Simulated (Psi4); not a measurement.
# BOF (fluoro(oxo)borane) at revPBE/cc-pVTZ

Aim: the vertical singlet–triplet gap of BOF (fluoro(oxo)borane) at revPBE/cc-pVTZ, from 2 runs. The job is set up through a Python script.

Program for the calculation: Psi4 1.11.

5 further runs of the same task are left out: 5 that didn't finish.

**1. The molecule**

BOF: 3 atoms, total charge 0, spin state singlet. As SMILES, `O=BF`. The shape is that of a PBE0-D4/def2-TZVP optimisation.

Bond lengths: O1–B2 1.206 Å, B2–F3 1.282 Å. Angles: O1–B2–F3 180.0°.

**2. Energy and gradient at revPBE/cc-pVTZ**

Contents of bfo.xyz:

```xyz
3
BFO
O      0.983100    -0.565100     0.479900
B      0.020300    -0.011600     0.009900
F     -1.003400     0.576800    -0.489800
```

Contents of bfo.py:

```python
import psi4

psi4.set_memory('1600 MB')
psi4.set_num_threads(1)
psi4.core.set_output_file('run.log', False)

with open('bfo.xyz') as f:
    atoms = ''.join(f.readlines()[2:])
mol = psi4.geometry('0 1\n' + atoms + 'symmetry c1')

psi4.set_options({
    'basis': 'cc-pVTZ',
    'reference': 'rks',
    'puream': True,
    'e_convergence': 1e-09,
    'd_convergence': 1e-08,
    'scf_type': 'pk',
    'dft_radial_points': 99,
    'dft_spherical_points': 590,
})

result, w = psi4.gradient("revpbe", molecule=mol, return_wfn=True)
psi4.oeprop(w, "LOWDIN_CHARGES", "MAYER_INDICES", "QUADRUPOLE", title="REVPBE")
print('gradient / Eh bohr^-1')
print(result.np.round(6))
print(f'energy = {w.energy():.10f} Eh')
```

Run with:

```bash
$ python bfo.py
```

run.log:

```text
[...]
  Running in c1 symmetry.
[...]
  Nuclear repulsion =   51.438950129702292
[...]
  Multiplicity = 1
[...]
  Nalpha       = 11
  Nbeta        = 11
[...]
    Number of basis functions: 90
[...]
   @RKS iter   1:  -199.75228768807287   -2.75154e-01   9.67957e-03 DIIS/ADIIS
[...]
   @RKS iter  11:  -200.01585979027348   -2.01794e-12   3.66632e-09 DIIS
[...]
    Orbital Energies [Eh]
    ---------------------
    Doubly Occupied:
       1A    -24.353971     2A    -18.769609     3A     -6.603527
       4A     -1.190815     5A     -0.910294     6A     -0.546626
       7A     -0.464556     8A     -0.464556     9A     -0.370962
      10A     -0.312253    11A     -0.312253
[...]
  @RKS Final Energy:  -200.01585979027348
   => Energetics <=
    Nuclear Repulsion Energy =             51.4389501297022917
    One-Electron Energy =                -377.6925798841485289
    Two-Electron Energy =                 149.3099519256894894
    DFT Exchange-Correlation Energy =     -23.0721819615167192
    Empirical Dispersion Energy =           0.0000000000000000
    VV10 Nonlocal Energy =                  0.0000000000000000
    Total Energy =                       -200.0158597902734812
[...]
  -Total Gradient:
     Atom            X                  Y                   Z
    ------   -----------------  -----------------  -----------------
       1       -0.000003540824     0.000000190524    -0.030406621671
       2        0.000005490059    -0.000000295408     0.011847120921
       3       -0.000001950216     0.000000104937     0.018558937038
[...]
 Multipole Moments:
 ------------------------------------------------------------------------------------
     Multipole            Electronic (a.u.)      Nuclear  (a.u.)        Total (a.u.)
 ------------------------------------------------------------------------------------
 L = 1.  Multiply by 2.5417464519 to convert [e a0] to [Debye]
 Dipole X            :          0.0000113            0.0000155            0.0000268
 Dipole Y            :         -0.0000006           -0.0000008           -0.0000014
 Dipole Z            :         -1.8028091            1.0067641           -0.7960450
 Magnitude           :                                                    0.7960450
 L = 2.  Multiply by 1.3450342976 to convert [e a0^2] to [Debye ang]
 Quadrupole XX       :        -10.6512853            0.0000002          -10.6512851
 Quadrupole XY       :          0.0000000           -0.0000000            0.0000000
[...]
```

Standard output:

```text
gradient / Eh bohr^-1
[[-4.0000e-06  0.0000e+00 -3.0407e-02]
 [ 5.0000e-06 -0.0000e+00  1.1847e-02]
 [-2.0000e-06  0.0000e+00  1.8559e-02]]
energy = -200.0158597903 Eh
```

Run time: 14 s. Hardware: 1 thread of Intel Xeon Platinum 8223CL at 3.00GHz (Skylake/Cascade Lake), shared host; peak memory 0.73 GiB.

**3. The triplet: the energy at U-revPBE/cc-pVTZ**

Contents of job.py:

```python
import psi4

psi4.set_memory('1600 MB')
psi4.set_num_threads(1)
psi4.set_output_file('output.dat', False)

mol = psi4.geometry("""
0 3
O      0.983100    -0.565100     0.479900
B      0.020300    -0.011600     0.009900
F     -1.003400     0.576800    -0.489800
units angstrom
symmetry c1
""")

options = {'basis': 'cc-pVTZ', 'reference': 'uks', 'puream': True, 'e_convergence': 1e-09, 'd_convergence': 1e-08, 'scf_type': 'pk', 'dft_radial_points': 99, 'dft_spherical_points': 590, 'maxiter': 100}
psi4.set_options(options)

e, wfn = psi4.energy('revpbe', molecule=mol, return_wfn=True)
print('E =', round(e, 9))
for k, v in sorted(psi4.core.scalar_variables().items()):
    print(f'{k:45s} {v:18.10f}')
```

Run with:

```bash
$ python job.py
```

output.dat:

```text
[...]
  Running in c1 symmetry.
[...]
  Nuclear repulsion =   51.438950129702292
[...]
  Multiplicity = 3
[...]
  Nalpha       = 12
  Nbeta        = 10
[...]
    Number of basis functions: 90
[...]
   @UKS iter   1:  -199.54228566360507   -6.51524e-02   7.48333e-03 ADIIS/DIIS
[...]
   @UKS iter  14:  -199.73229655235045   -5.11591e-12   4.48729e-09 DIIS
[...]
   @S^2 Observed:                2.001975377E+00
[...]
    Orbital Energies [Eh]
    ---------------------
    Alpha Occupied:
       1A    -24.365458     2A    -18.919478     3A     -6.670462
       4A     -1.200202     5A     -1.060148     6A     -0.560496
       7A     -0.510003     8A     -0.497459     9A     -0.481527
      10A     -0.455465    11A     -0.413501    12A     -0.084802
    Alpha Virtual:
      13A     -0.062923    14A     -0.043272    15A      0.103240
      16A      0.119077    17A      0.126138    18A      0.198467
      19A      0.297596    20A      0.297742    21A      0.503530
      22A      0.517622    23A      0.542997    24A      0.545546
      25A      0.603358    26A      0.618066    27A      0.741058
[...]
  @UKS Final Energy:  -199.73229655235045
   => Energetics <=
    Nuclear Repulsion Energy =             51.4389501297022917
    One-Electron Energy =                -376.1114950047921752
    Two-Electron Energy =                 147.9182554738311808
    DFT Exchange-Correlation Energy =     -22.9780071510917274
    Empirical Dispersion Energy =           0.0000000000000000
    VV10 Nonlocal Energy =                  0.0000000000000000
    Total Energy =                       -199.7322965523504479
[...]
 Multipole Moments:
 ------------------------------------------------------------------------------------
     Multipole            Electronic (a.u.)      Nuclear  (a.u.)        Total (a.u.)
 ------------------------------------------------------------------------------------
 L = 1.  Multiply by 2.5417464519 to convert [e a0] to [Debye]
 Dipole X            :         -0.0007073            0.0000155           -0.0006918
 Dipole Y            :         -0.0000079           -0.0000008           -0.0000088
 Dipole Z            :         -0.9177532            1.0067641            0.0890109
 Magnitude           :                                                    0.0890136
[...]
```

Standard output:

```text
E = -199.732296552
CURRENT ENERGY                                   -199.7322965524
CURRENT REFERENCE ENERGY                         -199.7322965524
DD SOLVATION ENERGY                                 0.0000000000
DFT FUNCTIONAL TOTAL ENERGY                      -199.7322965524
DFT TOTAL ENERGY                                 -199.7322965524
DFT VV10 ENERGY                                     0.0000000000
DFT XC ENERGY                                     -22.9780071511
GRID ELECTRONS ALPHA                               11.9999999650
GRID ELECTRONS BETA                                 9.9999999646
GRID ELECTRONS TOTAL                               21.9999999296
NUCLEAR REPULSION ENERGY                           51.4389501297
ONE-ELECTRON ENERGY                              -376.1114950048
PCM POLARIZATION ENERGY                             0.0000000000
PE ENERGY                                           0.0000000000
SCF ITERATION ENERGY                             -199.7322965524
SCF ITERATIONS                                     14.0000000000
SCF TOTAL ENERGY                                 -199.7322965524
TWO-ELECTRON ENERGY                               147.9182554738
XC GRID RADIAL POINTS                              99.0000000000
XC GRID SPHERICAL POINTS                          590.0000000000
XC GRID TOTAL POINTS                           169589.0000000000
```

Wall time 14 s (1 thread of Intel Xeon Platinum 8223CL at 3.00GHz (Skylake/Cascade Lake), shared host); peak memory 0.73 GiB.

**4. Outcome**

Level: revPBE/cc-pVTZ.

| quantity | value |
| --- | --- |
| singlet: total energy | -200.01586 Eh |
| singlet: dipole moment | 2.02 D |
| singlet: HOMO energy | -8.50 eV |
| singlet: LUMO energy | -0.90 eV |
| singlet: HOMO–LUMO gap | 7.59 eV |
| singlet: largest force on an atom | 1.564 eV/Å |
| triplet: total energy | -199.73230 Eh |
| triplet: dipole moment | 0.23 D |
| triplet: HOMO energy (highest over α and β) | -2.31 eV |
| triplet: ⟨S²⟩ | 2.002 |
| vertical energy of the triplet above the singlet | 7.716 eV |

What this shows: At this shape the triplet lies 7.72 eV (178 kcal/mol) above the singlet. The largest force (singlet) is 1.56 eV/Å: the shape isn't a stationary point for this species at this level.
